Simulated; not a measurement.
Born–Oppenheimer molecular dynamics of C₂H₄N (7 atoms, charge 1, multiplicity 1). It starts from a relaxed structure.

Method: RKS PBE-D4/STO-3G.

```json
{"ensemble": "NVT, Langevin thermostat", "time step": "0.5 fs", "steps asked": "400", "set temperature": "500 K", "friction": "0.02 /fs", "seed": "233511"}
```

Frames 0.5 fs apart, positions in Å, forces in eV/Å.

Velocities at 55 fs (Å/ps):

```
C 0.18 -3.37 -14.76
C -3.31 7.95 -6.37
N -2.55 10.14 2.09
H 9.59 -17.48 -15.93
H -31.86 19.80 9.29
H -4.45 40.61 51.14
H 10.46 16.02 3.83
```

```xyz
7
Properties=species:S:1:pos:R:3:forces:R:3 time_fs=55 energy_less_start_eV=0.322 T=721
C -1.448 -0.465 -0.884 0.55 0.64 0.35
C -0.585 0.206 -0.358 1.97 -0.10 1.67
N 0.577 0.501 0.537 -0.13 2.89 -0.87
H -2.283 -0.870 -1.391 -1.53 -0.85 -1.03
H 0.341 0.361 1.583 -0.12 -0.23 -0.23
H 1.455 -0.098 0.298 -0.44 0.36 0.00
H 0.839 1.627 0.448 -0.30 -2.72 0.12
7
Properties=species:S:1:pos:R:3:forces:R:3 time_fs=55.5 energy_less_start_eV=0.319 T=721
C -1.448 -0.467 -0.891 0.81 0.83 0.51
C -0.586 0.210 -0.361 1.75 -0.32 1.45
N 0.576 0.507 0.538 -0.69 3.22 -0.42
H -2.280 -0.880 -1.400 -1.44 -0.81 -0.98
H 0.323 0.370 1.587 -0.03 -0.17 -0.49
H 1.452 -0.077 0.323 -0.03 -0.03 -0.19
H 0.844 1.632 0.450 -0.37 -2.72 0.12
7
Properties=species:S:1:pos:R:3:forces:R:3 time_fs=56 energy_less_start_eV=0.302 T=662
C -1.447 -0.468 -0.898 0.86 0.92 0.56
C -0.586 0.215 -0.364 1.48 -0.55 1.19
N 0.574 0.513 0.539 -1.21 3.39 0.00
H -2.282 -0.892 -1.410 -1.15 -0.65 -0.81
H 0.303 0.379 1.591 0.08 -0.11 -0.71
H 1.449 -0.058 0.345 0.36 -0.41 -0.34
H 0.850 1.631 0.453 -0.44 -2.57 0.10
7
Properties=species:S:1:pos:R:3:forces:R:3 time_fs=56.5 energy_less_start_eV=0.280 T=684
C -1.446 -0.469 -0.904 0.75 0.91 0.51
C -0.585 0.218 -0.366 1.23 -0.76 0.93
N 0.573 0.519 0.539 -1.74 3.38 0.42
H -2.287 -0.905 -1.420 -0.72 -0.43 -0.55
H 0.283 0.387 1.593 0.21 -0.06 -0.92
H 1.446 -0.040 0.367 0.74 -0.78 -0.47
H 0.856 1.625 0.456 -0.47 -2.27 0.07
7
Properties=species:S:1:pos:R:3:forces:R:3 time_fs=57 energy_less_start_eV=0.263 T=711
C -1.445 -0.470 -0.909 0.54 0.84 0.39
C -0.584 0.221 -0.368 0.97 -0.95 0.67
N 0.571 0.526 0.539 -2.22 3.14 0.84
H -2.295 -0.919 -1.432 -0.21 -0.14 -0.23
H 0.264 0.395 1.595 0.33 -0.01 -1.14
H 1.445 -0.021 0.387 1.05 -1.11 -0.56
H 0.860 1.612 0.459 -0.47 -1.76 0.03
7
Properties=species:S:1:pos:R:3:forces:R:3 time_fs=57.5 energy_less_start_eV=0.258 T=706
C -1.443 -0.471 -0.915 0.28 0.72 0.25
C -0.583 0.224 -0.369 0.73 -1.12 0.42
N 0.569 0.533 0.539 -2.56 2.61 1.17
H -2.304 -0.932 -1.444 0.32 0.16 0.09
H 0.247 0.403 1.596 0.44 0.03 -1.29
H 1.447 -0.003 0.406 1.20 -1.35 -0.60
H 0.865 1.596 0.461 -0.42 -1.05 -0.03
7
Properties=species:S:1:pos:R:3:forces:R:3 time_fs=58 energy_less_start_eV=0.270 T=654
C -1.442 -0.471 -0.921 0.04 0.61 0.12
C -0.582 0.226 -0.371 0.54 -1.25 0.21
N 0.566 0.541 0.538 -2.72 1.81 1.35
H -2.314 -0.943 -1.456 0.78 0.42 0.37
H 0.231 0.414 1.594 0.51 0.06 -1.34
H 1.452 0.012 0.423 1.17 -1.46 -0.61
H 0.868 1.579 0.461 -0.31 -0.19 -0.10
7
Properties=species:S:1:pos:R:3:forces:R:3 time_fs=58.5 energy_less_start_eV=0.296 T=610
C -1.440 -0.471 -0.926 -0.13 0.53 0.02
C -0.580 0.228 -0.372 0.37 -1.35 0.02
N 0.564 0.549 0.538 -2.71 0.87 1.33
H -2.321 -0.951 -1.469 1.14 0.63 0.60
H 0.218 0.425 1.586 0.52 0.06 -1.19
H 1.458 0.025 0.439 0.99 -1.48 -0.59
H 0.871 1.562 0.462 -0.17 0.75 -0.19
7
Properties=species:S:1:pos:R:3:forces:R:3 time_fs=59 energy_less_start_eV=0.331 T=548
C -1.439 -0.472 -0.930 -0.15 0.54 0.01
C -0.578 0.228 -0.373 0.15 -1.48 -0.19
N 0.561 0.557 0.538 -2.48 -0.17 1.18
H -2.326 -0.957 -1.480 1.38 0.77 0.75
H 0.206 0.436 1.575 0.48 0.05 -0.92
H 1.467 0.035 0.454 0.64 -1.39 -0.56
H 0.874 1.548 0.461 -0.01 1.68 -0.28
7
Properties=species:S:1:pos:R:3:forces:R:3 time_fs=59.5 energy_less_start_eV=0.371 T=543
C -1.439 -0.472 -0.934 -0.04 0.63 0.07
C -0.576 0.229 -0.374 -0.11 -1.62 -0.41
N 0.557 0.565 0.539 -2.02 -1.27 0.94
H -2.327 -0.962 -1.490 1.50 0.84 0.84
H 0.196 0.446 1.563 0.40 0.04 -0.57
H 1.478 0.041 0.467 0.10 -1.17 -0.51
H 0.877 1.537 0.461 0.17 2.54 -0.36
7
Properties=species:S:1:pos:R:3:forces:R:3 time_fs=60 energy_less_start_eV=0.413 T=527
C -1.438 -0.472 -0.938 0.19 0.79 0.21
C -0.574 0.230 -0.375 -0.38 -1.76 -0.64
N 0.553 0.573 0.539 -1.42 -2.21 0.65
H -2.323 -0.963 -1.500 1.51 0.86 0.87
H 0.186 0.457 1.551 0.30 0.02 -0.18
H 1.491 0.045 0.480 -0.50 -0.88 -0.47
H 0.881 1.530 0.460 0.31 3.18 -0.44
7
Properties=species:S:1:pos:R:3:forces:R:3 time_fs=60.5 energy_less_start_eV=0.437 T=492
C -1.438 -0.473 -0.942 0.55 1.03 0.42
C -0.572 0.231 -0.376 -0.66 -1.92 -0.87
N 0.548 0.581 0.540 -0.74 -2.66 0.30
H -2.317 -0.961 -1.507 1.40 0.80 0.82
H 0.176 0.468 1.539 0.17 0.01 0.25
H 1.502 0.046 0.493 -1.05 -0.61 -0.44
H 0.885 1.532 0.459 0.33 3.35 -0.48
```

Of the whole run (200 fs, mean temperature of the second half 480 K): A run of 0.2 ps of so small a system gives no equilibrium averages. Limits of this set-up: minimal basis.

Time of the run: 2.8 min on 1 thread of Arm Neoverse V2 (shared host), peak memory 0.069 GiB.
